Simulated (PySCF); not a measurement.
Gas-phase reaction: 2 SiHF2 + 2 (CH3)2SiF2 → 2 CH3SiF3 + 2 SiH3F + C2H2 (acetylene)

Energies from PySCF (xtb for GFN2), thermal terms from the rigid-rotor harmonic-oscillator model, ideal gas at 1 bar. † marks an energy on the PBE0/def2-TZVP geometry and frequencies; other levels use their own. 6-31G* has spherical d functions here. Open shells (unrestricted): SiHF2 (multiplicity 2); the rest are closed-shell singlets. GFN2 has no spin-polarisation term. B3LYP is the form with VWN-RPA correlation. SiHF2: computed as isolated molecules; such fragments, hydroxides, amides, oligomers or adducts are transient or little studied in the gas. The harmonic model lacks anharmonicity and excited electronic states, which grow with temperature; levels with a mode under 35 cm⁻¹ are left out. Internal rotation in (CH3)2SiF2, CH3SiF3 is treated as a harmonic vibration of one conformer, which makes the entropy rough.

```json
[
 {"level": "B3LYP/def2-TZVP†", "ΔE electronic, kJ": "23", "ΔH°(298 K), kJ": "-5", "ΔS°(298 K), J/K": "87", "ΔG°(600 K), kJ": "-58"},
 {"level": "GFN2-xTB", "ΔE electronic, kJ": "-149", "ΔH°(298 K), kJ": "-184", "ΔS°(298 K), J/K": "85", "ΔG°(600 K), kJ": "-236"},
 {"level": "HF/6-31G*", "ΔE electronic, kJ": "51", "ΔH°(298 K), kJ": "22", "ΔS°(298 K), J/K": "88", "ΔG°(600 K), kJ": "-30"},
 {"level": "HF/def2-TZVP†", "ΔE electronic, kJ": "38", "ΔH°(298 K), kJ": "10", "ΔS°(298 K), J/K": "87", "ΔG°(600 K), kJ": "-42"},
 {"level": "PBE/def2-SVP", "ΔE electronic, kJ": "83", "ΔH°(298 K), kJ": "56", "ΔS°(298 K), J/K": "88", "ΔG°(600 K), kJ": "3"},
 {"level": "PBE/def2-TZVP†", "ΔE electronic, kJ": "72", "ΔH°(298 K), kJ": "44", "ΔS°(298 K), J/K": "87", "ΔG°(600 K), kJ": "-8"},
 {"level": "PBE0/def2-SVP†", "ΔE electronic, kJ": "87", "ΔH°(298 K), kJ": "59", "ΔS°(298 K), J/K": "87", "ΔG°(600 K), kJ": "7"},
 {"level": "LDA/def2-TZVP†", "ΔE electronic, kJ": "100", "ΔH°(298 K), kJ": "72", "ΔS°(298 K), J/K": "87", "ΔG°(600 K), kJ": "19"}
]
```
ΔH° is lowest at GFN2-xTB and highest at LDA/def2-TZVP†. No reference value is set beside these.
